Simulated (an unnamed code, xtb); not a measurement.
**Worked example: C3H7F + C3H7N → C3H9N + C3H5F**

Species: C3H7F (2-fluoropropane) `CC(C)F`, singlet; C3H7N (cyclopropylamine) `NC1CC1`, singlet; C3H9N (isopropylamine) `CC(C)N`, singlet; C3H5F `FC1CC1`, singlet. The partners trade F for NH2; both sit on C, so the bond types are kept.

Shapes, held fixed at every level: PBE0-D4/def2-TZVP. Flexible molecules stand in one conformer, not always the lowest. Programs: unnamed code, xtb 6.7.1, xtb 6.7.1 later snapshot. The zero-point and thermal change to 298 K, harmonic and unscaled (PBE0-D4/def2-TZVP), is -0.8 kJ/mol.

At CCSD(T)/CBS estimate; 1 Eh = 2625.50 kJ/mol:

```
species  energy (Eh)
  C3H7F  -218.169417
  C3H7N  -173.034882
  C3H9N  -174.282527
  C3H5F  -216.913054
```

Q: Work out ΔH(298 K) of the reaction at this level.

A: 
1. Products less reactants: (-174.282527) + (-216.913054) − [(-218.169417) + (-173.034882)] = 0.008718 Eh = +22.9 kJ/mol.
2. With the thermal change: +22.9 + (-0.8) = +22.1 kJ/mol.

Other levels give +22.3 (CCSD/def2-SVP) to +26.8 kJ/mol (HF/def2-SVP). No measured value is set beside it here. The CBS estimate extrapolates MP2 from def2-TZVPP and def2-QZVPP and adds CCSD(T) − MP2 in the triple-zeta set, cores frozen.
